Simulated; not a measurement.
# Lattice constants (Å) in related cells

A. NbN (rock salt, Fm-3m)
B. AlN (wurtzite, P6₃mc)

Plane-wave PAW calculations with the program, its default PAW set. Each column's cells are at rest at that level. No structure search was made; lower ones may exist. No Hubbard U is applied. Distinct lengths of the conventional cell; for sheets those of the run's cell.

```tsv
system	PBE	r2SCAN (own geometry)
A	4.422	4.412
B	3.130, 5.018	3.107, 4.979
```

With PBE the first length of A exceeds that of B by 1.292 Å. With r2SCAN (own geometry) the first length of A exceeds that of B by 1.305 Å.
